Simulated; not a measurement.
Input file:

```yaml
crystal:
  periodic: [false, false, false]
  atoms:
    - {symbol: Al, position_ang: [0.000000, -0.017867, 0.695889]}
    - {symbol: N, position_ang: [0.000000, 0.134894, -1.206960]}
    - {symbol: H, position_ang: [0.000000, -1.396260, -1.855910]}
basis:
  gaussian: {orbitals: def2-SVPD}
magnetization: {spin_polarized: false, initial_magnetization: 3}
correlation: {method: sc_nevpt2, electrons: outside_noble_gas, active_space: {window: {electrons: 9, orbitals: 2}}}
scf: {lower_state_search: full}
```

```sh
$ dft run in.yaml --threads 1 --pin off --events-out ev --progress --plain --max-ram 2393MiB
```

Problem. One thing in this input was set wrong on purpose, beside settings that are merely unusual. What is the gravest fault, and what does the program do?

Solution. Impossible active window. How the run ends: stopped by an error.
```
485 factors; integrals over basis functions are off by at most 9.0e-4 eV
mean field evaluation 1: about -8068.7989 eV, gradient 1.6e1 eV
mean field evaluation 2: about -8068.8142 eV, gradient 1.6e1 eV
mean field evaluation 4: about -8070.2406 eV, gradient 3.0e0 eV
mean field evaluation 8: about -8071.1022 eV, gradient 2.4e0 eV
mean field evaluation 16: about -8071.5852 eV, gradient 1.0e-3 eV
mean field evaluation 32: about -8070.4886 eV, gradient 2.1e-2 eV
mean field evaluation 64: about -8070.6583 eV, gradient 5.0e-1 eV
mean field evaluation 96: about -8070.5243 eV, gradient 4.9e-1 eV
mean field evaluation 128: about -8071.5824 eV, gradient 3.6e-1 eV
mean field evaluation 160: about -8069.2904 eV, gradient 1.0e1 eV
mean field evaluation 192: about -8071.5803 eV, gradient 1.9e-1 eV
mean field evaluation 224: about -8052.9360 eV, gradient 2.7e1 eV
mean field evaluation 256: about -8071.5852 eV, gradient 8.0e-6 eV
mean field evaluation 288: about -8071.4927 eV, gradient 2.1e0 eV
mean field evaluation 320: about -8069.3406 eV, gradient 1.5e1 eV
mean field evaluation 352: about -8071.5852 eV, gradient 2.7e-6 eV
mean field -8071.58523556 eV, -296.6252862897 hartree, gradient 2.7e-6 eV, S^2 3.750000; 22 other end points of the search recorded, 0 dependent functions left out
reference -8071.58523556 eV, -296.6252862897 hartree; 12, 9 occupied and 40, 43 virtual orbitals, 485 factors
Error: 9 electrons in 2 orbitals form no window around the highest filled level of the reference
```

Run time: the calculation behind this (3 atoms in its input) lasted 2 s of wall time on one thread of Arm Neoverse V2. The host was shared, and the program was a development build.
